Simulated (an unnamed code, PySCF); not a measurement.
Molecule: C₆H₁₃O, charge 0, multiplicity 2. It need not be the lowest isomer of its formula. SMILES: OCCCCC[CH2]
Geometry from a B3LYP-D3(BJ)/def2-TZVP (unnamed code) optimisation:
```
C
H 1 1.0956
H 1 1.0957 2 106.10
C 1 1.5258 2 109.23 3 -117.64
H 4 1.0945 1 109.55 2 179.80
H 4 1.0951 5 106.23 1 -118.05
C 1 1.5266 2 109.28 3 117.97
H 7 1.0938 1 110.11 2 63.18
H 7 1.0969 8 106.62 1 -118.52
C 7 1.5215 8 108.66 9 -117.43
H 10 1.0916 7 110.15 8 -62.69
H 10 1.0982 11 107.26 7 119.67
O 10 1.4239 11 105.37 12 117.96
H 13 0.9633 10 108.44 11 -179.70
C 4 1.5300 5 109.12 6 -117.43
H 15 1.0967 4 109.70 5 -64.53
H 15 1.1035 16 104.65 4 116.07
C 15 1.4839 16 109.93 17 117.97
H 18 1.0813 15 121.07 16 -37.52
H 18 1.0822 19 117.82 15 172.49
```
Charge 0, spin multiplicity 2.


Property: enthalpy of formation at 298 K (from the atomisation energy, B3LYP-D3(BJ)/def2-TZVP harmonic zero-point and thermal terms from PySCF, and the atoms' enthalpies of formation in the G2/97 table; no spin-orbit terms, and no core term in the frozen-core levels), in kcal/mol. Correlated levels leave the core frozen unless marked. UHF or UKS for open shells. No spin-orbit coupling. Non-relativistic. The coupled-cluster limit lacks core correlation, which all-electron functionals hold. Basis-set limits of correlation are two-point, X^-3; Hartree-Fock from the larger set. [CCSD(T)-MP2]/basis is that difference in the basis named.

| level | program | enthalpy of formation at 298 K (kcal/mol) |
|---|---|---|
| HF/cc-pVDZ | unnamed code | 467.3 |
| PBE/def2-TZVPD | unnamed code | -53.7 |
| B3LYP-D3(BJ)/def2-TZVPD | unnamed code + dftd3 | -26.5 |
| B3LYP-D4/def2-TZVPD | unnamed code + dftd4 | -24.3 |
| PBE0/STO-3G | unnamed code | -369.2 |
| r2SCANh/def2-TZVPD | unnamed code | -20.3 |
| HSE06-D4/def2-TZVPD | unnamed code + dftd4 | -39.2 |
| CAM-B3LYP-D3(BJ)/def2-TZVPD | unnamed code + dftd3 | -33.3 |
| B2GP-PLYP-D4/def2-TZVPD | unnamed code + dftd4 | -0.7 |
| MP2/6-31G | unnamed code | 229.7 |
| MP2/6-31G* | unnamed code | 118.5 |
| RI-MP2/CBS(cc-pVTZ,cc-pVQZ) | unnamed code | -44.9 |
| CCSD/STO-3G | unnamed code | -64.3 |
| CCSD(T)/6-31G | unnamed code | 228.8 |
| RI-MP2/CBS(cc-pVTZ,cc-pVQZ)+[CCSD(T)-MP2]/cc-pVTZ | unnamed code | -25.4 |
